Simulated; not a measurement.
Someone proposes this structure and relaxes it. AlH3 (intended: SMILES [AlH3]), bond Al1-H4 stretched by 0.9 A.

```xyz
4

Al     0.0416     0.1551     0.1571
H      0.6930    -0.2686     1.5012
H     -0.3033     1.6466    -0.1012
H     -0.4313    -1.5332    -1.5571
```
Charge 0, spin multiplicity 1.

Question: Where does a relaxation with frozen-core CCSD(T)/def2-TZVP, restricted as run take it?

Answer: After 6 energy evaluations the energy has fallen by 44.5 kcal/mol and the intended bonds are there. Against the start: Newly counted as bonds: Al1–H4 (2.45 → 1.58 Å). The end point (D3h): minimum.

Final geometry:
```xyz
4

Al     0.0000    -0.0001    -0.0001
H      0.6611    -0.4306     1.3699
H     -0.3540     1.5179    -0.2639
H     -0.3071    -1.0873    -1.1060
```

Bonds are judged by distance (1.2 times the sum of covalent radii, 1.32 for bridging hydrogen, 1.5 where pieces are held stiffly; atoms across a flat four-ring of two O, N, S or halogen bridges, and doubly bridged s-block atoms, are not joined).
